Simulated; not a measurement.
Input file for the program: R-CCSD(T)/aug-cc-pVDZ on C3H6 (SMILES C=CC) with ghost functions, monomers drawn apart or pushed together.

Input:
```yaml
crystal:
  periodic: [false, false, false]
  atoms:
    - {symbol: C, position_ang: [1.74922803, 0.19433556, 5.10454416]}
    - {symbol: C, position_ang: [0.59864554, 0.76692216, 5.43498848]}
    - {symbol: C, position_ang: [-0.68026957, 0.03973740, 5.69889843]}
    - {symbol: H, position_ang: [1.83930560, -0.88203751, 5.00817332]}
    - {symbol: H, position_ang: [2.64171882, 0.77712963, 4.91732904]}
    - {symbol: H, position_ang: [0.55774228, 1.85004133, 5.51787509]}
    - {symbol: H, position_ang: [-1.45792920, 0.34994510, 4.99476092]}
    - {symbol: H, position_ang: [-0.55184703, -1.03981900, 5.60977640]}
    - {symbol: H, position_ang: [-1.05754540, 0.25987771, 6.70151302]}
basis:
  gaussian:
    orbitals: aug-cc-pVDZ
    ghost_atoms:
      - {symbol: C, position_ang: [-0.01675239, -0.47216050, 0.69100058]}
      - {symbol: O, position_ang: [-1.11399948, -0.44151384, 0.94078857]}
magnetization: {spin_polarized: false}
correlation: {method: ccsd_t, electrons: outside_noble_gas}
scf: {lower_state_search: off}
```

The log:

```
WARN dft: RAYON_NUM_THREADS=1 ignored (pool sized by the plan → 1); use --threads N
Functional definition: HF
these checks for a lower state are left out or cut short: stability, starts, cluster_reference, orbital_swaps, neighbouring_geometries, increment
integrals: 0.53 GiB planned
1475 factors; integrals over basis functions are off by at most 7.1e-4 eV
mean field: 0.42 GiB planned
mean field evaluation 1: about -3183.1284 eV, gradient 3.2e1 eV
mean field evaluation 2: about -3183.1285 eV, gradient 3.2e1 eV
mean field evaluation 4: about -3186.0600 eV, gradient 2.8e0 eV
mean field evaluation 8: about -3186.0916 eV, gradient 1.8e-1 eV
mean field -3186.09168209 eV, -117.0867097064 hartree, gradient 1.8e-6 eV, S^2 0.000000; 0 other end points of the search recorded, 0 dependent functions left out
3 core orbitals not correlated
reference -3186.09168209 eV, -117.0867097064 hartree; 9, 9 occupied and 157, 157 virtual orbitals, 1475 factors
second order -11.77105622 eV of doubles, -0.00000000 eV of singles
coupled cluster: 1.62 GiB planned
cycle   1  -12.48266975 eV  change   -7.1e-1 eV  update   7.3e-2
cycle   2  -12.83554397 eV  change   -3.5e-1 eV  update   2.4e-2
cycle   3  -12.88844313 eV  change   -5.3e-2 eV  update   9.1e-3
cycle   4  -12.88894718 eV  change   -5.0e-4 eV  update   2.9e-3
cycle   5  -12.88934821 eV  change   -4.0e-4 eV  update   8.2e-4
cycle   6  -12.88930422 eV  change    4.4e-5 eV  update   2.5e-4
cycle   7  -12.88930030 eV  change    3.9e-6 eV  update   6.7e-5
cycle   8  -12.88931486 eV  change   -1.5e-5 eV  update   2.7e-5
cycle   9  -12.88930979 eV  change    5.1e-6 eV  update   9.4e-6
perturbative correction -0.45384793 eV, -0.0166786039 hartree
Total energy: -3199.43483982 eV, -117.5770617085 hartree
Checks for a lower state left out: stability, starts, cluster_reference, orbital_swaps, neighbouring_geometries, increment
```

The run converged.

Cost: about 23 core-seconds (a rough figure).
